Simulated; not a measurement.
The input, for the program:

```yaml
crystal:
  periodic: [false, false, false]
  atoms:
    - {symbol: Ge, position_ang: [0.000000, 0.000000, 0.000000]}
    - {symbol: N, position_ang: [0.000000, 0.000000, 1.500000]}
basis:
  gaussian: {orbitals: cc-pVDZ}
total_charge: 1
magnetization: {spin_polarized: false, initial_magnetization: 2}
correlation: {method: fic_mrcisd_q, electrons: outside_noble_gas, active_space: {window: {electrons: 8, orbitals: 8}, shells: [{species: Ge, l: s, shell: 4}, {species: Ge, l: p, shell: 4}, {species: "N", l: s, shell: 2}, {species: "N", l: p, shell: 2}]}}
```

```sh
$ dft run in.yaml --threads 1 --pin off --events-out ev --progress --plain --max-ram 4096MiB --backend cpu
```

Log:

```
776 factors; integrals over basis functions are off by at most 1.4e-7 eV
mean field evaluation 1: about -57933.8695 eV, gradient 4.5e1 eV
mean field evaluation 2: about -57933.8754 eV, gradient 4.5e1 eV
mean field evaluation 4: about -57940.5732 eV, gradient 5.0e0 eV
mean field evaluation 8: about -57941.3663 eV, gradient 1.6e0 eV
mean field evaluation 16: about -57941.4261 eV, gradient 3.0e-6 eV
mean field evaluation 32: about -57941.4261 eV, gradient 1.5e-4 eV
mean field evaluation 64: about -57941.3776 eV, gradient 1.0e0 eV
mean field evaluation 96: about -57941.1173 eV, gradient 3.1e-6 eV
mean field -57941.42605030 eV, -2129.3081332395 hartree, gradient 3.0e-6 eV, S^2 2.000000; 11 other end points of the search recorded, 0 dependent functions left out
reference -57941.42605030 eV, -2129.3081332395 hartree; 20, 18 occupied and 21, 23 virtual orbitals, 776 factors
state -57943.79175235 eV, -2129.3950711860 hartree
contracted CI cycle   1: correlation 0.00000000 eV, 0.0000000000 hartree, residual 1.56e1 eV
contracted CI cycle   2: correlation -2.91449079 eV, -0.1071055610 hartree, residual 2.86e0 eV
contracted CI cycle   3: correlation -3.01333462 eV, -0.1107380047 hartree, residual 6.00e-1 eV
contracted CI cycle   4: correlation -3.01826745 eV, -0.1109192830 hartree, residual 1.47e-1 eV
contracted CI cycle   5: correlation -3.01855021 eV, -0.1109296742 hartree, residual 3.75e-2 eV
contracted CI cycle   6: correlation -3.01856709 eV, -0.1109302946 hartree, residual 9.34e-3 eV
contracted CI cycle   7: correlation -3.01856819 eV, -0.1109303351 hartree, residual 2.26e-3 eV
contracted CI cycle   8: correlation -3.01856826 eV, -0.1109303375 hartree, residual 5.22e-4 eV
state -57943.79175235 eV, -2129.3950711860 hartree; corrected -57946.95226739 eV, -2129.5112179718 hartree
Total energy: -57946.95226739 eV, -2129.5112179718 hartree
Checks for a lower state left out: starts, orbital_swaps
```

Natural occupations: 1.9863 1.9446 1.9380 1.0214 0.9820 0.0657 0.0415 0.0203.

For the same geometry and basis full CI lies 7.3 meV lower.

Ran on 1 thread of AMD EPYC 7R13, shared host: 6 s wall, 0.23 GiB peak host memory.
